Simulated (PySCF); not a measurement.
Gas-phase reaction: CH₃COOH + 2 C₂H₆ ⇌ 3 C₂H₄ + 2 H₂O

Computed with PySCF and rigid-rotor harmonic-oscillator thermochemistry at 1 bar. 'Table' is the NASA 1993 thermochemical table (part measured, part estimated). † marks an energy on the PBE0/def2-TZVP geometry and frequencies; other levels use their own. All species are closed-shell singlets. B3LYP is the form with VWN-RPA correlation. For this reaction the table lies outside the span of B3LYP, CCSD(T), M06-2X, MP2, PBE0, r2SCAN, ωB97M-V, ωB97X-V in their largest bases here; which side is off was not settled.

B3LYP/def2-TZVP† gives ΔH°(298 K) = 288.9 kJ.

What does PBE/def2-SVP give, and where does the table lie?

PBE/def2-SVP: 403.0 kJ. Table: 273.8 kJ.
